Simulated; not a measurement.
With PBEsol (plane waves, PAW), SiO$_{2}$ in the orthorhombic phase (Pbcn; Si on 4c, O on 8d) relaxes to a = 4.081 Å, b = 5.041 Å, c = 4.496 Å. Si has 6 nearest neighbours from 1.77 Å (octahedral); O has 3 nearest neighbours from 1.77 Å (trigonal planar). Against the elements it lies at -2.69 eV/atom, with no fitted shifts.

It is gapped at this level: 5.64 eV (direct). The valence maximum lies at Γ and the conduction minimum at Γ. HSE06 on the same cell gives 7.72 eV. Electrons at the band edge weigh 0.39, 0.42, 0.42 mₑ (principal values).

The bulk modulus is 308 GPa. The elastic constants imply a Debye temperature near 1190 K. Born charges are Si +3.95, O -1.98 e.

Measured, for comparison: V (Å³/atom) 7.57 [room temperature; 300 K; as given in Stixrude, Lithgow-Bertelloni (2024), HeFESTo parameters 010123, as shipped in burnman 2.1.0] against 7.71. The calculation is for a static lattice.

The first step of the workflow began from a Materials Project structure, measured or hypothetical; the Crystallography Open Database copy checked does not list it. It is not the phase usual at ambient conditions (space group No. 92, 152, 154). Symmetry was held in the PBEsol relaxation; whether a distortion lowers the energy is not shown. The references are the lowest solids computed at this level, not always the standard phases (solids in place of the gases).

Potentials: the earlier of the program's two PAW sets. The files were generated under PBE; for other functionals the program regenerates the frozen cores, and for LDA and PBEsol the local potential too.
